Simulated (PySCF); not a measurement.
Molecule: `Cn1cccc1`, C5H7N.

Atom-mapped SMILES (the numbers label the heavy atoms): `[CH3:1][n:2]1[cH:3][cH:4][cH:5][cH:6]1` (H(Xn): hydrogen on atom n).

Geometry PBE0-D3(BJ)/def2-SVP throughout; GIAO in PySCF 2.14.0 with density-fitted response routines, gas phase, one conformer, non-relativistic; equivalent atoms averaged; basis pcSseg-1.

For orientation, B3LYP gives these absolute shieldings σ: C3/C6 54.5, C4/C5 64.2, C1 142.8, N2 84.1, H(C3)/H(C6) 24.99, H(C4)/H(C5) 25.23, H(C1) 27.88 ppm.

A run gave: C3/C6 61.4, C4/C5 70.0, C1 142.5, N2 88.8, H(C3)/H(C6) 25.10, H(C4)/H(C5) 25.33, H(C1) 27.88 ppm (absolute shieldings σ).

Which functional was used in that run?
A. PBE0
B. mPW1PW91
C. KT3
D. KT2
E. B97-D

Results:

E. C1 tells them apart best: B97-D gives 142.5, PBE0 gives 148.3, KT2 gives 146.6, mPW1PW91 gives 147.4, KT3 gives 146.0 ppm.

Timing: 6 timed runs behind this (inputs of 13 atoms) needed 8.4 to 14 s of wall time each (median 11 s), on one thread of Arm Neoverse V2. The hosts were shared with other jobs, which can slow a run.
